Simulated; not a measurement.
C$_{2}$H$_{5}$O$_{2}$, charge +1, singlet, at the geometry of the source list; CAM-B3LYP/STO-3G run with an electronic-structure code.

The program was given this input:
Input:
```yaml
crystal:
  periodic: [false, false, false]
  atoms:
    - {symbol: C, position_ang: [-0.07943100, 0.61048000, -0.06917100]}
    - {symbol: O, position_ang: [0.08695300, 1.81600400, -0.06917100]}
    - {symbol: O, position_ang: [-1.31588000, 0.04088400, -0.06917100]}
    - {symbol: H, position_ang: [-1.94707700, 0.78950200, -0.06917100]}
    - {symbol: C, position_ang: [0.99434500, -0.43682800, -0.06917100]}
    - {symbol: H, position_ang: [1.96875800, 0.04778500, -0.06917100]}
    - {symbol: H, position_ang: [0.88923000, -1.07243300, 0.81257600]}
    - {symbol: H, position_ang: [0.88923000, -1.07243300, -0.95091800]}
    - {symbol: H, position_ang: [-1.48613000, -0.72296300, 0.55336600]}
basis:
  gaussian:
    orbitals: STO-3G
hamiltonian:
  xc: cam_b3lyp
total_charge: 1
accuracy: high
```

The log (banner, timings and long lists left out):

```
Functional definition: CAM-B3LYP
507 factors; integrals over basis functions are off by at most 5.6e-9 eV
215 factors; integrals over basis functions are off by at most 9.4e-10 eV
mean field evaluation 1: about -6151.2049 eV, gradient 3.8e1 eV
mean field evaluation 2: about -6140.8099 eV, gradient 8.2e1 eV
mean field evaluation 4: about -6156.0499 eV, gradient 2.1e0 eV
mean field evaluation 8: about -6156.0182 eV, gradient 7.1e-2 eV
mean field evaluation 16: about -6156.0182 eV, gradient 1.4e-5 eV
mean field -6156.01818961 eV, -226.2294957693 hartree, gradient 8.3e-8 eV, S^2 0.000000; 0 other end points of the search recorded, 0 dependent functions left out
reference -6156.01820427 eV, -226.2294963080 hartree; 16, 16 occupied and 9, 9 virtual orbitals, 507 factors
Total energy: -6156.01820427 eV, -226.2294963080 hartree
```
